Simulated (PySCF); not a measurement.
# [C2H4]+ (SMILES [CH2][CH2+]): UPBE0/STO-3G

What is the energy change on altering one bond length of [C2H4]+ at UPBE0/STO-3G? Input form: a Python script.

The calculation is run with PySCF 2.14.0.

8 further runs of the same task are left out: 8 set aside as unsound or not needed.

### Step 1. The system as given

The species is [C2H4]+ (6 atoms), meant as a doublet with charge +1. SMILES: `[CH2][CH2+]`. The shape is that of a GFN2-xTB optimisation. This is one conformer, not always the lowest.

Bond lengths: C1–C2 1.307 Å, C1–H3 1.097 Å, C1–H4 1.098 Å, C2–H5 1.097 Å, C2–H6 1.097 Å. Angles: C1–C2–H5 125.0°, C1–C2–H6 125.1°, C2–C1–H3 125.1°, C2–C1–H4 125.0°, H5–C2–H6 109.9°, H3–C1–H4 109.9°.

### Step 2. The energy at UPBE0/STO-3G

calc.py

```python
# [CH2][CH2+]
from pyscf import gto, dft

molecule = gto.Mole()
molecule.atom = '''
C     -0.161720    -0.630520    -0.058830
C      0.161070     0.630500     0.058990
H     -1.053630    -1.096470     0.377870
H      0.421130    -1.380370    -0.609050
H      0.716390     1.210870    -0.688350
H     -0.083230     1.265990     0.919370
'''
molecule.max_memory = 1860
molecule.basis = 'sto-3g'
molecule.spin = 1
molecule.charge = 1
molecule.verbose = 3
molecule.build()

ks = dft.UKS(molecule, xc='pbe0')
ks.conv_tol = 1e-10
ks.grids.level = 5
ks.kernel()
if not ks.converged:
    ks = ks.newton().run(ks.mo_coeff, ks.mo_occ)

etot = ks.e_tot
print('E = %.10f Eh' % etot)
```

Run with:

```
$ OMP_NUM_THREADS=1 python calc.py
```

The program printed:

```text
converged SCF energy = -77.1736911117451  <S^2> = 0.75444756  2S+1 = 2.0044426
E = -77.1736911117 Eh
```

Run time: 2.9 s. Hardware: 1 thread of Arm Neoverse V2, shared host; peak memory 0.18 GiB.

### Step 3. The distorted shape at the same level

input.py

```python
from pyscf import gto, dft

mol = gto.M(
    atom='''
C     -0.515512    -1.410885     0.171315
C      0.094473     0.972098     0.393963
H     -2.200977    -2.291403     0.996558
H      0.585915    -2.827896    -0.868450
H      1.353781     2.288213    -1.300793
H     -0.367187     2.173000     2.019845
''',
    unit='bohr',
    max_memory=1860,
    basis='sto-3g',
    verbose=3,
    spin=1,
    charge=1,
)

myscf = dft.UKS(mol)
myscf.xc = 'pbe0'
myscf.grids.level = 5
myscf.conv_tol = 1e-10
myscf.kernel()
if not myscf.converged:
    myscf = myscf.newton().run(myscf.mo_coeff, myscf.mo_occ)

etot = myscf.e_tot
print('E(%s) = %.9f' % ('PBE0', etot))
```

Run with:

```
$ OMP_NUM_THREADS=1 python input.py
```

The program printed:

```text
WARN: HOMO -0.220565340505648 >= LUMO -0.220565340505647

converged SCF energy = -77.1550750548924  <S^2> = 0.75486063  2S+1 = 2.0048547
E(PBE0) = -77.155075055
```

Run time: 3.3 s. Hardware: 1 thread of Arm Neoverse V2, shared host; peak memory 0.18 GiB.

### Step 4. Outcome

Level: UPBE0/STO-3G.

```
                                                         quantity         value
                                        first shape: total energy  -77.17369 Eh
                  first shape: HOMO energy (highest over α and β)     -16.63 eV
                   first shape: LUMO energy (lowest over α and β)     -12.21 eV
                                                first shape: ⟨S²⟩         0.754
                                    distorted shape: total energy  -77.15508 Eh
              distorted shape: HOMO energy (highest over α and β)     -16.19 eV
               distorted shape: LUMO energy (lowest over α and β)     -11.92 eV
                                            distorted shape: ⟨S²⟩         0.755
energy change with the C2–H5 bond stretched from 1.097 to 1.317 Å      0.507 eV
```

In words: With the C2–H5 bond stretched from 1.097 to 1.317 Å the energy rises by 0.51 eV (11.7 kcal/mol). The first shape isn't relaxed at this level, so the change isn't measured from a minimum. The minimal basis adds a large error of its own.
